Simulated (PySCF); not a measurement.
## Deuteron quadrupole couplings in `FC1CC1`

Compound: C₃H₅F.
SMILES with atom numbers: `[F:1][CH:2]1[CH2:3][CH2:4]1` (hydrogens: H5 on C2; H6, H7 on C3; H8, H9 on C4)

Geometry (PBE0-D3(BJ)/def2-SVP, Å), atoms numbered from 1 in this order:
```
atom  x, y, z in Å
F1     0.876   -1.543   -0.719
C2     0.601   -0.545    0.159
C3    -0.816   -0.124    0.311
C4     0.180    0.770   -0.392
H5     1.255   -0.585    1.037
H6    -1.183    0.155    1.302
H7    -1.543   -0.643   -0.319
H8     0.105    0.834   -1.480
H9     0.524    1.683    0.101
```

Level: B3LYP/pcJ-1 (PySCF, non-relativistic); Q(2H) = 0.00286 b; rigid geometry, the same for H and D, with no vibrational averaging.

**Question.** Tabulate Vzz, the asymmetry η and χzz = 234.96 MHz × Q × Vzz for every hydrogen position.

**Answer.** 
```tsv
atom	bonded to	bond length (Å)	Vzz (au)	η	χzz (kHz)
H5	C2	1.095	0.2816	0.14	189
H6	C3	1.093	0.2946	0.08	198
H7	C3	1.093	0.2937	0.09	197
H8	C4	1.093	0.2938	0.09	197
H9	C4	1.093	0.2947	0.08	198
```

Isolated species at its PBE0-D3(BJ)/def2-SVP geometry, gas phase. These gradients aren't converged with respect to the basis.

These values come from a run that also computed spin–spin couplings. Hardware: an Arm Neoverse V1 with one thread (shared host). Cost: 14 s wall.
